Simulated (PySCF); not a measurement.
## Assigning NMR signals

Mapped SMILES: `[CH3:1][O:2][CH2:3][CH2:4][OH:5]`. Each H is labelled by its parent atom.

Theory: NMR shieldings at KT3/pcSseg-2/GIAO, geometry: PBE0-D3(BJ)/def2-SVP, J couplings at B3LYP/pcJ-1 (without the spin–dipole term), in PySCF (a single conformation, no solvent, no relativistic terms, averaged over atoms made equivalent by symmetry, fast rotation or ring inversion).

References, each an isolated molecule treated in the same way: ¹³C, ¹H vs TMS.

**Question.** Assign these signals to the numbered atoms. ¹³C{¹H} NMR (computed): δ 78.1, 66.4, 61.3.

**Answer.** 
| δ (ppm) | atoms | environment | reason |
| --- | --- | --- | --- |
| 78.1 | C3 | sp3 CH2 bonded to O | the inductive effect lowers its shielding |
| 66.4 | C4 | sp3 CH2 bonded to O | – |
| 61.3 | C1 | methyl carbon bonded to O | pulled downfield by the heteroatom |

**Question.** Assign these signals to the numbered atoms. ¹H NMR (400 MHz, computed): δ 3.72 (t, J = 5.7 Hz, 2H), 3.44 (s, 3H), 3.35 (t, J = 5.7 Hz, 2H), 1.55 (br s, 1H).

**Answer.** 
```tsv
δ (ppm)	atoms	environment	reason
3.72	H(C4)	hydrogen on an sp3 CH2 bonded to O	its carbon carries O, which withdraws density
3.44	H(C1)	hydrogen on a methyl carbon bonded to O	its carbon carries O, which withdraws density
3.35	H(C3)	hydrogen on an sp3 CH2 bonded to O	its carbon carries O, an electronegative neighbour
1.55	H(O5)	hydrogen on an alcohol oxygen	exchangeable, gas-phase position
```

H(C1) and H(C3) lie closer than the usual error of such a calculation, so a measured spectrum could show them in the other order.

OH and NH positions are those of a molecule without intermolecular hydrogen bonds; in solution they move with solvent, concentration and temperature, and exchange usually removes their couplings. Splittings below 1 Hz are ignored in the labels, and close J values are merged. Unscaled 3J(H,H) at this level run about 10 % above measured values. Shifts are as computed, not scaled to solution data. Of 1211 compounds with measured shifts, 218 miss one by over three times the rms of a fit or turn the order of signals round; such compounds aren't used in these exercises. Couplings to exchangeable protons are dropped. Across freely rotating sp3–sp3 bonds, 3J(H,H) is taken as (2 J gauche + J anti)/3 from the one conformer, which assumes equal rotamer populations.

Wall-clock times with 13 atoms in the input: B3LYP/pcJ-1 indirect spin-spin coupling, 20 s; KT3/pcSseg-2 NMR shielding, 48 s. They ran on one thread (processor not recorded). This isn't a like-for-like benchmark.
